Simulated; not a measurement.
Results of G0W0@HSE06 (hard PAW, contour deformation) for zinc-blende MgTe (metastable phase).

The same calculation (at the measured cell, 33.076 Å³/atom) with different numerical settings; throughout: k mesh 2×2×2:

```csv
run,response cutoff (eV),empty bands,quasiparticle gap on the mesh (eV),quasiparticle gap at Γ (eV),rough time
1,100,276,3.870,3.986,50 core-s
2,150,507,3.957,4.025,2 core-min
3,200,781,3.996,4.046,5 core-min
4,250,1091,4.015,4.057,10 core-min
5,300,1434,4.029,4.065,20 core-min
```

In the column quasiparticle gap on the mesh (eV) the first row differs from the last by -0.159 and the next to last by -0.014.

The gap on the mesh is indirect here, from Γ to X, while the HSE06 start has its gap at Γ. The 2×2×2 mesh is too coarse to settle which is lower, and the last row is no converged limit.

Spin–orbit coupling is not included.

Note: GW on a hybrid start was not checked against another program.

The program is a quantum-chemistry and plane-wave code.
